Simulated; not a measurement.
in.yaml

```yaml
crystal:
  periodic: [false, false, false]
  atoms:
    - {symbol: Ti, position_ang: [0.000000, 0.000000, 0.000000]}
    - {symbol: H, position_ang: [0.000000, 0.000000, 2.824000]}
basis:
  gaussian: {orbitals: "6-31G*"}
magnetization: {spin_polarized: false, initial_magnetization: 1}
correlation: {method: fic_mrcisd_q, electrons: outside_noble_gas, active_space: {window: {electrons: 3, orbitals: 3}, states: [{multiplicity: 2, irrep: Sigma, weights: [1]}]}}
scf: {lower_state_search: off}
```

```sh
$ dft run in.yaml --threads 1 --pin off --events-out ev --progress --plain --max-ram 2393MiB
```

**Question.** One thing in this input was set wrong on purpose, beside settings that are merely unusual. What is the gravest fault, and what does the program do?

**Answer.** Irrep not in the group. How the run ends: stopped by an error.
```
these checks for a lower state are left out or cut short: stability, starts, cluster_reference, orbital_swaps, neighbouring_geometries, increment
650 factors; integrals over basis functions are off by at most 7.7e-8 eV
mean field evaluation 1: about -23075.2973 eV, gradient 3.7e1 eV
mean field evaluation 2: about -23075.7264 eV, gradient 3.6e1 eV
mean field evaluation 4: about -23081.3860 eV, gradient 5.2e1 eV
mean field evaluation 8: about -23095.0266 eV, gradient 6.0e0 eV
mean field evaluation 16: about -23095.3972 eV, gradient 2.1e-2 eV
mean field -23095.39717736 eV, -848.7401916455 hartree, gradient 2.3e-6 eV, S^2 0.750000; 0 other end points of the search recorded, 0 dependent functions left out
reference -23095.39717736 eV, -848.7401916455 hartree; 12, 11 occupied and 26, 27 virtual orbitals, 650 factors
Error: the irrep Sigma is not accepted for these orbitals, which take A1, B1, B2, A2, or 1 to 4
```

A run of the calculation behind this (2 atoms in its input) lasted 0.54 s of wall time on one thread of Arm Neoverse V1. The host was shared, and the program was a development build.
